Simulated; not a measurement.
Diatomic LiF, closed-shell singlet (the spin of the measured ground state).

D_e counts from the fitted minimum to each atom's lowest state at the same level, without counterpoise. The singlet is restricted.

Correlated levels freeze the inner cores; with def2 sets outer-core shells near the valence are correlated too. CBS(a, b) extrapolates the correlation energy as X⁻³ and adds the Hartree–Fock energy of set b.

Codes used: the program with Gaussian orbitals.

```json
[
 {"level": "SVWN5/def2-TZVPP", "bond energy D_e (kcal/mol)": "?"},
 {"level": "PBE/def2-TZVPP", "bond energy D_e (kcal/mol)": "136.76"},
 {"level": "B3LYP/def2-TZVPP", "bond energy D_e (kcal/mol)": "134.71"},
 {"level": "CAM-B3LYP/def2-TZVPP", "bond energy D_e (kcal/mol)": "136.72"},
 {"level": "wB97X-V/def2-TZVPP", "bond energy D_e (kcal/mol)": "133.55"},
 {"level": "wB97M-V/def2-TZVPP", "bond energy D_e (kcal/mol)": "136.39"},
 {"level": "CCSD/aug-cc-pV5Z", "bond energy D_e (kcal/mol)": "134.59"},
 {"level": "CCSD(T)/def2-QZVPP", "bond energy D_e (kcal/mol)": "135.73"},
 {"level": "CCSD(T)/CBS(aug-cc-pVQZ, aug-cc-pV5Z)", "bond energy D_e (kcal/mol)": "138.24"}
]
```

**Question.** Some entries are withheld; supply them.

**Answer.** 
- SVWN5/def2-TZVPP, bond energy D_e (kcal/mol): 153.86
